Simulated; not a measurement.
Saddle point of CH6N2O2, closed shell (CH₃NO₂ ([NH2][C]([O])[OH]) + NH₃ → CH₃NO₂ ([NH2][C]([O])[OH]) + NH₃; bonds formed: H1–N7, O5–H6; bonds broken: H1–O2, H6–N7), PBE0-D4/def2-TZVP structure:

```
11
angstrom
H -0.9111 0.1461 -1.0022
O -0.6462 -0.9636 -0.1000
C 0.2935 -0.5321 0.6350
N 0.7351 -1.3488 1.6310
O 0.8397 0.6082 0.5303
H 0.1168 1.2336 -0.5661
N -0.6795 1.1845 -1.3520
H 1.5784 -1.0965 2.1115
H 0.4352 -2.3058 1.6266
H -0.3276 1.2314 -2.2987
H -1.4343 1.8432 -1.2154
```

Energies are electronic, without zero-point energy. Barriers and step energies count from the start structure reached by relaxing down the imaginary mode; all methods use the PBE0-D4 structures, on which another method's saddle can fall below an end. Computed with an electronic-structure code (basis: def2-TZVPP, with def2-QZVPP for the basis limit); correlated methods freeze the cores. B3LYP uses VWN-RPA correlation. Extrapolation: Hartree–Fock as exp(−7.88 √X), correlation as X^−2.97.

```json
{"method": "SPW92", "barrier (eV)": "0.101", "step energy (eV)": "0.000"}
{"method": "PBE-D4", "barrier (eV)": "0.337", "step energy (eV)": "0.000"}
{"method": "BLYP-D4", "barrier (eV)": "0.423", "step energy (eV)": "0.000"}
{"method": "r2SCAN-D4", "barrier (eV)": "0.387", "step energy (eV)": "0.000"}
{"method": "B97M-V", "barrier (eV)": "?", "step energy (eV)": "0.000"}
{"method": "PBE0-D4", "barrier (eV)": "0.429", "step energy (eV)": "0.000"}
{"method": "B3LYP-D4", "barrier (eV)": "0.486", "step energy (eV)": "0.000"}
{"method": "r2SCAN0-D4", "barrier (eV)": "0.458", "step energy (eV)": "0.000"}
{"method": "BHLYP-D4", "barrier (eV)": "0.595", "step energy (eV)": "0.000"}
{"method": "CAM-B3LYP-D4", "barrier (eV)": "0.484", "step energy (eV)": "0.000"}
{"method": "wB97X-V", "barrier (eV)": "0.518", "step energy (eV)": "0.000"}
{"method": "wB97M-V", "barrier (eV)": "0.536", "step energy (eV)": "0.000"}
{"method": "B2PLYP", "barrier (eV)": "0.510", "step energy (eV)": "0.000"}
{"method": "PBE-QIDH", "barrier (eV)": "?", "step energy (eV)": "0.000"}
{"method": "RPA on PBE", "barrier (eV)": "0.558", "step energy (eV)": "0.000"}
{"method": "HF", "barrier (eV)": "?", "step energy (eV)": "0.000"}
{"method": "MP2", "barrier (eV)": "0.490", "step energy (eV)": "0.000"}
{"method": "CCSD", "barrier (eV)": "0.612", "step energy (eV)": "0.000"}
{"method": "CCSD(T)", "barrier (eV)": "0.545", "step energy (eV)": "0.000"}
```

**Question.** Fill in the withheld barriers. (Judge from chemistry; the value comes from the calculation.)

**Answer.** By the calculation: PBE-QIDH 0.481; HF 0.887; B97M-V 0.566 eV. Each is the energy of the saddle less that of the start structure, by the same method.

For comparison, the barrier by CCSD(T) at an estimated basis limit (MP2 extrapolated from triple and quadruple zeta, plus CCSD(T) − MP2 in triple zeta) is 0.529 eV.

T1 diagnostic: at most 0.015.

Labels in which every atom is bracketed show which atoms are joined, not bond orders.

For scale, one of the runs: CCSD(T)/def2-TZVPP, 239 basis functions, launched by `dft run in.yaml --threads 4 --pin off --events-out ev --progress --plain --max-ram 9574MiB`. The run took 3 min on 4 CPU threads of an Arm Neoverse V1 (shared host), with 5 GiB of host memory at its peak.
